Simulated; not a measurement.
Species: C₂H₃S, charge 0, multiplicity 2. It need not be the lowest isomer of its formula. SMILES: C1[CH]S1
Geometry from a B3LYP-D3(BJ)/def2-TZVP optimisation:
```xyz
6

C      0.0474    -0.7340    -0.7608
S     -0.0518    -0.0564     0.8225
C     -0.0222     0.7126    -0.8693
H      0.7760    -1.4417    -1.1277
H      0.8631     1.2990    -1.0997
H     -0.9618     1.1741    -1.1517
```
Charge 0, spin multiplicity 2.

Computed values are from the program. Valence correlation only, unless marked. UHF or UKS for open shells. Spin-orbit coupling is left out. No relativistic terms. Basis-set limits of correlation are two-point, X^-3; Hartree-Fock from the larger set. The bracket is a focal-point correction in the basis named.

- atomisation energy De = 515.6 kcal/mol at RI-MP2/CBS(cc-pV(T+d)Z,cc-pV(Q+d)Z)+[CCSD(T)-MP2]/cc-pV(T+d)Z
- total energy = -475.5806 Eh at RI-MP2/CBS(cc-pV(T+d)Z,cc-pV(Q+d)Z)+[CCSD(T)-MP2]/cc-pV(T+d)Z
- dipole moment = 1.36 D at CCSD(T)/aug-cc-pV(D+d)Z
- T1 diagnostic = 0.023 at CCSD/cc-pV(T+d)Z
